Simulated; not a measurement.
Two isomers of C4H7Cl: A = `C/C=C/CCl`, B = `CC(C)=CCl`.

Isolated molecules relaxed with PBE0-D4/def2-TZVP; ΔE leaves out vibrations. CCSD(T)/CBS is the MP2 limit (def2-TZVPP, def2-QZVPP) plus CCSD(T) − MP2 in def2-TZVPP, frozen cores. DFT in def2-TZVPP. B3LYP here is the variant with VWN-RPA as its local correlation; programs differ in this. Each species was taken in one conformer, which may not be the lowest.

(1) Which isomer does CCSD(T)/CBS put lower? Give the gap. (An estimate is asked.)

(2) Give E(B) − E(A) in kJ/mol with PBE-D4, CCSD/def2-TZVPP, B3LYP-D4, B2PLYP, PBE0-D4, CCSD(T)/def2-TZVPP, r2SCAN-D4. (Best estimate.)

Largest T1 diagnostic: 0.010.

Results:

(1) Computed: B, by 10.1 kJ/mol.

(2) The calculation gave: PBE-D4 -14.8, CCSD/def2-TZVPP -8.7, B3LYP-D4 -10.1, B2PLYP -9.1, PBE0-D4 -13.5, CCSD(T)/def2-TZVPP -10.6, r2SCAN-D4 -14.4. None reverses the order clearly.

In def2-TZVPP, CCSD(T) changes the Hartree–Fock value by −12.1 kJ/mol (the triples alone add −1.9 kJ/mol) and MP2 changes it by −15.6 kJ/mol. The D4 term adds −3.3 kJ/mol with B3LYP and −1.8 kJ/mol with PBE0; it sums over pairs of atoms, weighted by their polarisabilities, and B3LYP, whose exchange is more repulsive, gets the larger term.

Wall times of runs on species here (12 atoms): PBE-D4/def2-TZVPP single point (2 runs), 2.4 to 2.5 s each; CCSD(T)/def2-TZVPP single point (2 runs), 2.7 to 2.8 min each. They ran on 4 threads of Arm Neoverse V1 or Arm Neoverse V2. The hosts were shared, so the times are rough. The program was a development build.
